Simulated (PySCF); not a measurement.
# Telling settings apart by their effects on wB97X-D/pcSseg-2 results

All runs: PySCF with density fitting, gas phase, non-relativistic, closed shells, each molecule at its own PBE0-D3(BJ)/def2-TZVP geometry. Shieldings use GIAOs. Starting from wB97X-D/pcSseg-2, one thing was changed at a time: the functional to KT3, the functional to B97-2, the functional to PBE0.

Changes against wB97X-D/pcSseg-2 in 7 molecules:

```
    molecule  changed to  mean 15N shielding (ppm)  HOMO energy (eV)  mean 13C shielding (ppm)  mean 1H shielding (ppm)
   Fc1cccnc1         KT3                     +31.0             +3.05                     +10.2                    +0.32
   Fc1cccnc1       B97-2                     +10.3             +2.02                      +3.7                    +0.09
   Fc1cccnc1        PBE0                      +2.6             +1.76                      +1.4                    -0.09
     c1cnoc1         KT3                     +29.5             +2.98                     +11.5                    +0.13
     c1cnoc1       B97-2                      +9.8             +2.10                      +3.9                    +0.04
     c1cnoc1        PBE0                      +2.9             +1.83                      +1.8                    -0.11
  Nc1ccccc1F         KT3                      -6.9             +2.74                      +9.7                    +0.21
  Nc1ccccc1F       B97-2                      -3.2             +1.97                      +3.7                    +0.05
  Nc1ccccc1F        PBE0                      -2.4             +1.73                      +1.7                    -0.11
Nc1ccc(F)cc1         KT3                      -6.9             +2.75                      +9.8                    +0.21
Nc1ccc(F)cc1       B97-2                      -3.1             +1.97                      +3.7                    +0.06
Nc1ccc(F)cc1        PBE0                      -2.5             +1.73                      +1.7                    -0.10
   Fc1ccccn1         KT3                     +22.9             +2.83                     +10.1                    +0.31
   Fc1ccccn1       B97-2                      +7.8             +2.02                      +3.7                    +0.09
   Fc1ccccn1        PBE0                      +2.0             +1.76                      +1.5                    -0.09
   CC(=O)C#N         KT3                     +24.8             +3.46                      +6.9                    +0.02
   CC(=O)C#N       B97-2                      +6.1             +2.24                      +2.2                     0.00
   CC(=O)C#N        PBE0                       0.0             +1.94                      +0.7                    -0.12
         CCN         KT3                      -8.5             +3.24                      -5.1                    -0.06
         CCN       B97-2                      -2.4             +2.19                      -1.5                    -0.01
         CCN        PBE0                      -1.3             +1.92                      -0.6                    -0.11
```

For `c1cocn1` the wB97X-D/pcSseg-2 run gave mean 15N shielding -36.4 ppm, HOMO energy -9.24 eV, mean 13C shielding 36.1 ppm, mean 1H shielding 23.94 ppm. The changed runs lost their labels:

```
run  mean 15N shielding (ppm)  HOMO energy (eV)  mean 13C shielding (ppm)  mean 1H shielding (ppm)
  A                     -15.7             -6.29                      46.3                    23.99
  B                     -34.3             -7.40                      37.6                    23.83
  C                     -29.5             -7.14                      39.7                    23.97
```

Problem. Which run belongs to which change?

Solution. A: KT3; B: PBE0; C: B97-2.

```csv
run,"change of mean 15N shielding (ppm), here / mean of the others","change of HOMO energy (eV), here / mean of the others","change of mean 13C shielding (ppm), here / mean of the others","change of mean 1H shielding (ppm), here / mean of the others",next best match
A,+20.7 / +12.3,+2.95 / +3.01,+10.2 / +7.6,+0.05 / +0.16,B97-2
B,+2.1 / +0.2,+1.84 / +1.81,+1.5 / +1.2,-0.11 / -0.10,B97-2
C,+6.9 / +3.6,+2.10 / +2.07,+3.6 / +2.8,+0.03 / +0.05,PBE0
```

Each run is given to the change whose mean effect on the other molecules lies nearest, every quantity measured in units of its scatter between molecules.

Problem. Would one quantity have been enough? Give each run to the change with the nearest mean effect on that quantity alone.

Solution. HOMO energy: 3 of 3 runs rightly; mean 13C shielding: 3 of 3 runs rightly; mean 15N shielding: 2 of 3 runs rightly; mean 1H shielding: 2 of 3 runs rightly.

Only sets that this rule tells apart clearly are shown.

Wall-clock times with 8 to 14 atoms in the input: B97-2/pcSseg-2 NMR shielding (8 runs), 8 to 96 s each; PBE0/pcSseg-2 NMR shielding (8 runs), 9.6 s to 2.3 min each; wB97X-D/pcSseg-2 NMR shielding (8 runs), 11 s to 2.2 min each; KT3/pcSseg-2 NMR shielding (8 runs), 13 s to 2.2 min each. They ran on 1 to 2 threads of various AMD EPYC, Arm Neoverse and Intel Xeon processors. The times give a sense of scale, and aren't a controlled comparison. The hosts were shared with other jobs.
